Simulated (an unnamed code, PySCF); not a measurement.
Species: NH, net charge 0, singlet state (an excited state, run with a restricted closed-shell reference; the ground state of NH is the triplet, whose electron affinity is much smaller). SMILES: [NH]
Geometry: optimised at B3LYP-D3(BJ)/def2-TZVP (unnamed code).

Quantity: vertical electron affinity (to the doublet state of charge -1; a negative value means that the extra electron is unbound and the number depends on the basis; each state is the SCF solution reached for its spin; for the singlet the Hartree-Fock reference is unstable and T1 is 0.008), in eV. Conventions: valence correlation only, UHF/UKS for unpaired electrons, spin-orbit terms neglected. No relativistic terms. Only the aug- sets hold the full diffuse shells that anions need, so the other rows hang on the basis. CBS(X,Y): correlation extrapolated as X^-3; Hartree-Fock from the larger set.

CCSD(T)/CBS(aug-cc-pVTZ,aug-cc-pVQZ) (unnamed code) gives 2.18 eV.

Task: Another calculation gave 2.16 eV. Which level was it?
(A) r2SCAN/def2-TZVPD (unnamed code)
(B) B3LYP/def2-TZVPD (unnamed code)
(C) M06-2X/def2-TZVPD (PySCF)

Result: C, M06-2X/def2-TZVPD (PySCF). The others give 2.63 (r2SCAN), 2.40 (B3LYP) eV.
